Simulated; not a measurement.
## Structure relaxation of CaGa3

Computed with DFT PBE, scalar-relativistic, plane waves, PAW. Cutoff 420 eV, Γ-centred k mesh, Gaussian smearing, no spin polarisation in the final step.

The start puts CaGa3 on the BiF3 (D0_3) structure type (Fm-3m, No. 225), with Ca in place of Bi, Ga in place of F, at a guessed volume.

```
CELL_PARAMETERS angstrom
0.00000 3.58909 3.58909
3.58909 0.00000 3.58909
3.58909 3.58909 0.00000
ATOMIC_POSITIONS crystal
Ca 0.00000 0.00000 0.00000
Ga 0.50000 0.50000 0.50000
Ga 0.25000 0.25000 0.25000
Ga 0.75000 0.75000 0.75000
```

Cell and atoms relax at zero pressure; the relaxation can't lower the symmetry of the start.

Formation energies are uncorrected and refer to the elements' standard structures at the same level.

Question: Describe the relaxed structure.

Answer: It keeps Fm-3m (No. 225). The result has the BiF3 (D0_3) structure. Conventional cell: a = 6.985 Å. Ca has 8 Ga at 3.02 Å and 6 Ga at 3.49 Å; Ga on Wyckoff site b (1 atom of the primitive cell) has 8 Ga at 3.02 Å and 6 Ca at 3.49 Å; Ga on Wyckoff site c (2 atoms of the primitive cell) is coordinated by 4 Ca at 3.02 Å, 4 Ga at 3.02 Å and 6 Ga at 3.49 Å.

```cif
data_structure
_symmetry_space_group_name_H-M 'Fm-3m'
_symmetry_Int_Tables_number 225
_cell_length_a 6.9852
_cell_length_b 6.9852
_cell_length_c 6.9852
_cell_angle_alpha 90.000
_cell_angle_beta 90.000
_cell_angle_gamma 90.000
_cell_volume 340.83
loop_
_atom_site_label
_atom_site_type_symbol
_atom_site_symmetry_multiplicity
_atom_site_Wyckoff_symbol
_atom_site_fract_x
_atom_site_fract_y
_atom_site_fract_z
_atom_site_occupancy
Ca1 Ca 4 a 0.00000 0.00000 0.00000 1
Ga1 Ga 4 b 0.50000 0.00000 0.00000 1
Ga2 Ga 8 c 0.25000 0.75000 0.75000 1
```

Question: What are its volume, energy, density and gap?

Answer: The volume per atom is 21.30 Å³. The density is 4.86 g/cm³ and the energy over the elements is -0.22 eV/atom. The gap on the 12×12×12 mesh is 0 eV (a metal).

The final run used a 12×12×12 mesh on its 4-atom cell and 0.10 eV smearing. The k mesh leaves about 4 meV/atom of noise in metals. A structure relaxed within its symmetry needn't be a true minimum. The steps took of the order of 40 core-seconds in all.

Cost: 3 runs of about 0.63 core-minutes in all, on Intel Xeon 6975P-C (Granite Rapids) (shared hosts).